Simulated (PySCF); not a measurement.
# J couplings in [C₅H₄F]-

Geometry (Å), atoms numbered from 1 in this order:
```xyz
10

F     2.251   -0.754    0.483
C     0.945   -0.361    0.385
C    -0.139   -1.235    0.234
C    -1.300   -0.420    0.172
C    -0.904    0.926    0.287
C     0.509    0.970    0.421
H    -0.082   -2.325    0.176
H    -2.326   -0.781    0.055
H    -1.570    1.795    0.274
H     1.143    1.853    0.532
```

Total charge -1.

Couplings: B3LYP/pcJ-1 (spin–dipole term only in couplings to heteroatoms) in PySCF 2.14.0 with density-fitted response routines, geometry PBE0-D3(BJ)/def2-SVP; gas phase, one conformer, non-relativistic. Couplings are averaged over pairs made equivalent by symmetry, fast rotation or ring inversion, so a value needn't be that of the named pair in this geometry, while other rotamers aren't included; one pair stands for each set, and the list holds those of at least 1.5 Hz over up to four bonds. One-bond C–F couplings come out tens of Hz too large with common functionals.

Isotopes: ¹⁹F, ¹³C, ¹H.

```tsv
pair	bonds	J (Hz)
F1, C2	1	?
C2, C3	1	82.5
C3, C4	1	?
C3, H7	1	161.2
C4, C5	1	?
C4, H8	1	159.5
F1, C3	2	?
C2, C4	2	?
C3, C5	2	4.6
C3, C6	2	17.6
C3, H8	2	6.0
C4, H7	2	4.3
C4, H9	2	4.1
F1, C4	3	?
C2, H8	3	11.9
C3, H9	3	?
C3, H10	3	5.8
C4, H10	3	10.0
H7, H8	3	3.8
H8, H9	3	4.4
F1, H8	4	3.3
H7, H9	4	2.3
H7, H10	4	2.1
```

Estimate the withheld couplings, with signs.

Answers


- ¹J(F1,C2) = -276.7 Hz (bond length 1.367 Å)
- ¹J(C3,C4) = 67.9 Hz (bond length 1.420 Å)
- ¹J(C4,C5) = 65.2 Hz (bond length 1.407 Å)
- ²J(F1,C3) = 13.2 Hz (angle at C2 125°)
- ²J(C2,C4) = 16.4 Hz (angle at C3 106°)
- ³J(F1,C4) = 9.2 Hz (dihedral angle 180°)
- ³J(C3,H9) = 6.7 Hz (dihedral angle 180°)

The B3LYP/pcJ-1 indirect spin-spin coupling run behind this (10 atoms in its input) took 18 s of wall time on one thread (processor not recorded).
